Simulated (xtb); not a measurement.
xtb input:

```bash
xtb mol.xyz --gfnff --opt tight --chrg 0 --uhf 0
```
mol.xyz:
```
4

C     -0.00000000    -0.00000000    -0.59839493
C      0.00000000     0.00000000     0.59839493
H      0.00000000     0.00000000     1.66106699
H     -0.00000000    -0.00000000    -1.66106699
```

Question: Which total energy does the run end on?

Answer: -0.87838 Eh (GFN-FF).
